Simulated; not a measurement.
Relaxing PRu2

Theory: DFT PBE, scalar-relativistic, plane waves, PAW. Cutoff 420 eV, Γ-centred k mesh, Gaussian smearing, no spin polarisation in the final step.

PRu2 was placed on the CaC2 structure type (I4/mmm, No. 139), with P in place of Ca, Ru in place of C, at a guessed volume.

```
CELL_PARAMETERS angstrom
-1.83594 1.83594 3.01113
1.83594 -1.83594 3.01113
1.83594 1.83594 -3.01113
ATOMIC_POSITIONS crystal
P 0.00000 0.00000 0.00000
Ru 0.59300 0.59300 0.00000
Ru 0.40700 0.40700 0.00000
```

Cell and atoms relax at zero pressure; the relaxation can't lower the symmetry of the start. After a coarse first stage the cell is made exact in the group found at 0.06 Å.

Energies over the elements count from the elements' standard structures at the same level, with no empirical corrections.

Problem. Which crystal results?

Solution. It keeps I4/mmm (No. 139). Conventional cell: a = 3.462 Å, c = 7.084 Å. Around P lie 2 Ru at 2.33 Å and 8 Ru at 2.73 Å; Ru is coordinated by 1 P at 2.33 Å, 1 Ru at 2.43 Å, 4 Ru at 2.69 Å and 4 P at 2.73 Å.

```cif
data_structure
_symmetry_space_group_name_H-M 'I4/mmm'
_symmetry_Int_Tables_number 139
_cell_length_a 3.4620
_cell_length_b 3.4620
_cell_length_c 7.0843
_cell_angle_alpha 90.000
_cell_angle_beta 90.000
_cell_angle_gamma 90.000
_cell_volume 84.91
loop_
_atom_site_label
_atom_site_type_symbol
_atom_site_symmetry_multiplicity
_atom_site_Wyckoff_symbol
_atom_site_fract_x
_atom_site_fract_y
_atom_site_fract_z
_atom_site_occupancy
P1 P 2 a 0.00000 0.00000 0.00000 1
Ru1 Ru 4 e 0.50000 0.50000 0.17172 1
```

Problem. What are its volume, energy, density and gap?

Solution. The volume per atom is 14.15 Å³ and the density is 9.12 g/cm³. The energy over the elements is 0.24 eV/atom and the gap on the 18×18×18 mesh is 0 eV (a metal).

The final run used a 18×18×18 mesh on its 3-atom cell and 0.10 eV smearing. For metals, differences of a few meV/atom aren't resolved. Symmetry constrained the relaxation, so the result can be a saddle point. The steps took about 2.4 core-minutes in all.